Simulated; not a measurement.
Input file:

```yaml
crystal:
  periodic: [false, false, false]
  atoms:
    - {symbol: Ge, position_ang: [0.000000, 0.000000, 0.000000]}
    - {symbol: O, position_ang: [0.000000, 0.000000, 2.982000]}
basis:
  gaussian: {orbitals: pcseg-2}
magnetization: {spin_polarized: false}
hamiltonian: {xc: hf}
output: {forces: true, orbitals: {seedname: orbitals}}
```

```sh
$ dft run in.yaml --threads 1 --pin off --events-out ev --progress --plain --max-ram 2393MiB
```

(1) Roughly how long does this take on 1 thread of Intel Xeon 6975P-C, shared host, and how much host memory?

```
477 factors; integrals over basis functions are off by at most 8.1e-4 eV
mean field evaluation 1: about -58484.1708 eV, gradient 7.0e1 eV
mean field evaluation 2: about -58484.1808 eV, gradient 7.0e1 eV
mean field evaluation 4: about -58488.2429 eV, gradient 5.7e1 eV
mean field evaluation 8: about -58503.7675 eV, gradient 5.1e0 eV
mean field evaluation 16: about -58504.1462 eV, gradient 2.7e-5 eV
mean field evaluation 32: about -58502.3615 eV, gradient 1.2e1 eV
mean field evaluation 64: about -58500.1294 eV, gradient 2.4e1 eV
mean field evaluation 96: about -58502.8974 eV, gradient 4.9e-1 eV
mean field evaluation 128: about -58503.6511 eV, gradient 7.9e-2 eV
mean field evaluation 160: about -58485.9076 eV, gradient 1.8e1 eV
mean field evaluation 192: about -58503.1245 eV, gradient 8.1e-3 eV
mean field evaluation 224: about -58504.0892 eV, gradient 6.9e-1 eV
mean field -58504.14623387 eV, -2149.9877185602 hartree, gradient 2.2e-6 eV, S^2 0.000000; 2 other end points of the search recorded, 0 dependent functions left out
the calculation of the forces begins
reference -58504.14623387 eV, -2149.9877185602 hartree; 20, 20 occupied and 53, 53 virtual orbitals, 477 factors
Total energy: -58504.14623387 eV, -2149.9877185602 hartree
Atom 0 at     0.000000     0.000000     0.000000 Å, force    -0.000000     0.000000     1.480948 eV/Å
Atom 1 at     0.000000     0.000000     2.982000 Å, force     0.000000    -0.000000    -1.480948 eV/Å
Dipole moment:     0.000000    -0.000000    -0.757237 e Å
```

Forces (eV/Å):
```
Ge   0.000  0.000  1.481
O    0.000  0.000 -1.481
```

## Answers

(1) 1.5 s wall and 0.2 GiB.
